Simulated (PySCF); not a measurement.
Isomers of C4H7O (doublet state), one GFN2-xTB conformer each. Single-point energies are computed at B3LYP/pcH-1 (PySCF, gas phase, no added dispersion term), electronic only. GFN2-xTB treats the open shell by occupation alone, and not every SCF solution was tested for stability.

Problem. Rank them by B3LYP/pcH-1 energy, lowest first (kcal/mol).
A. `[CH3:1][O:2][C@H:3]1[CH:4][CH2:5]1` (doublet state) with C1–O2–C3–C4 94°
B. `[CH2:1][CH2:2][O:3][CH:4]=[CH2:5]` (doublet state) with H–C1–C2–O3 178° and -2°, C1–C2–O3–C4 178°, C2–O3–C4–C5 0°
C. `[H]/[C:1]=[CH:2]\[CH2:3][CH2:4][OH:5]` (doublet state) with C1–C2–C3–C4 -106°, C2–C3–C4–O5 66°, C3–C4–O5–H -51°
D. `[OH:1][CH2:2][C:3]1[CH2:4][CH2:5]1` (doublet state) with H–O1–C2–C3 -47°, O1–C2–C3–C4 -135°
E. `[H]/[C:1]=[CH:2]\[O:3][CH2:4][CH3:5]` (doublet state) with C1–C2–O3–C4 0°, C2–O3–C4–C5 180°
F. `[CH2:1]=[C:2][O:3][CH2:4][CH3:5]` (doublet state) with C1–C2–O3–C4 31°, C2–O3–C4–C5 -152°
G. `[CH2:1]=[CH:2][O:3][CH:4][CH3:5]` (doublet state) with C1–C2–O3–C4 0°, C2–O3–C4–C5 179°

Solution. G (0.0), B (5.9), F (13.5), C (13.9), D (14.9), E (16.8), A (25.7).

As drawn, the highest has a three-membered ring, which the lowest lacks. Neighbours under 5.0 kcal/mol apart (C=[C]OCC and [H]/[C]=C\CCO; [H]/[C]=C\CCO and OC[C]1CC1; OC[C]1CC1 and [H]/[C]=C\OCC) can change places with a better method, another conformer or zero-point energy. GFN2-xTB itself gives, in the same order: 0.0, 14.2, 14.1, 24.3, 14.7, 21.6, 19.4. Both levels put the same isomer lowest; measured from each level's own lowest isomer, the values differ by up to 10.4 kcal/mol ([H]/[C]=C\CCO: 24.3 against 13.9).

Time and hardware: 7 timed runs behind this (inputs of 12 atoms) took 17 to 30 s of wall time each (median 19 s), on one thread (processor not recorded).
